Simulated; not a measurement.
Results of PBE0 (plane waves, PAW) for rock-salt SrS.

The run printed, among other lines:

```
WARN output.stress: scf.exx.energy_threshold = 1e-6 eV is looser than the 2e-8 eV advised for a stress under a hybrid functional (1e-8 eV for each atom of the …
Crystal: 2 atoms, lattice volume = 54.904 Å³
Basis set: ecut = 460 eV, 1243 PW (Γ), exchange–correlation on 60×60×60 points (8 copies of the dense FFT grid, shifted against one another)
Bands: 12, of which v1, the nominal top of the filled ones, is band 8 counted from 1 (7 counted from 0)
Symmetry: 48 space group operations
Space group: Fm-3m (ITA 225), of the structure as read, at distance tolerance 3.8e-5 Å
k-points: 29 of 512
Functional: x = pbe(κ = 0.804, μ = 0.2195149727645171), c = pbe(β = 0.06672455060314922), warm-up for x = 0.75 pbe(κ = 0.804, μ = 0.2195149727645171) + 0.25 exact, c = pbe(β = 0.06672455060314922)
SCF iter   1: F=—  HF=-4450.612191 eV  |F-HF|=—  |Δ(HF+E_count)|=         —  Δρ=1.25e-3  dr2=1.19e-3
SCF iter   2: F=-4450.612336 eV  HF=-4450.612397 eV  |F-HF|=6.09e-5  |Δ(HF+E_count)|=   2.05e-4  Δρ=4.62e-4  dr2=1.09e-4
Crystal: 2 atoms, lattice volume = 54.904 Å³
Initial density: handed on by an earlier stage of this run
Functional: x = 0.75 pbe(κ = 0.804, μ = 0.2195149727645171) + 0.25 exact, c = pbe(β = 0.06672455060314922)
  ...
Crystal: 2 atoms, lattice volume = 54.904 Å³
SCF iter   5: F=—  HF=-4453.967186 eV  |F-HF|=—  |Δ(HF+E_count)|=   3.62e-9  Δρ=6.15e-7  dr2=3.63e-10
SCF iter   6: F=-4453.967186 eV  HF=-4453.967186 eV  |F-HF|=0.00e0  |Δ(HF+E_count)|=  1.27e-10  Δρ=2.19e-8  dr2=1.12e-11
SCF 3 converged in 6 iterations: F = -4453.967186 eV  dr2 = 1.12e-11
Free energy (F): -4453.967186 eV
Internal energy: -4453.967186 eV  (E = F + TS)
E sigma→0 (E₀):  -4453.967186 eV
Fermi energy:    6.796228 eV
--- Forces (eV/Å), atoms counted from 1 ---
  atom   1  Sr    -0.00000000     0.00000000     0.00000000
  atom   2  S      0.00000000     0.00000000     0.00000000
--- Stress (GPa, compression-positive) ---
       -0.000202      -0.000000      -0.000000
       -0.000000      -0.000202       0.000000
       -0.000000       0.000000      -0.000202
  P = ⅓ Tr σ = -0.0002 GPa (-0.002 kbar)
```

Task: Write an input file that produces this run.

Result: This is not unique; one that fits is 
Input:
```yaml
crystal:
  lattice:
    - [0.0, 3.0166452019, 3.0166452019]
    - [3.0166452019, 0.0, 3.0166452019]
    - [3.0166452019, 3.0166452019, 0.0]
  atoms:
    - { symbol: Sr, position: [0.0, 0.0, 0.0] }
    - { symbol: S, position: [0.5, 0.5, 0.5] }
basis:
  ecutwfc: 460
  ecutrho_ratio: 4
  xc_grid: 2
kpoints:
  mp_grid: { grid: [8, 8, 8] }
hamiltonian:
  xc: pbe0
  dispersion: none
  pseudopotentials: { kind: paw }
scf:
  occupations: { method: fermi_dirac, width: 0.01 }
  convergence: { dr2_threshold: 0.0000000002 }
output:
  forces: true
  stress: true
  eigenvalues: true
```

The PAW data were made under PBE.

The program is a quantum-chemistry and plane-wave code.
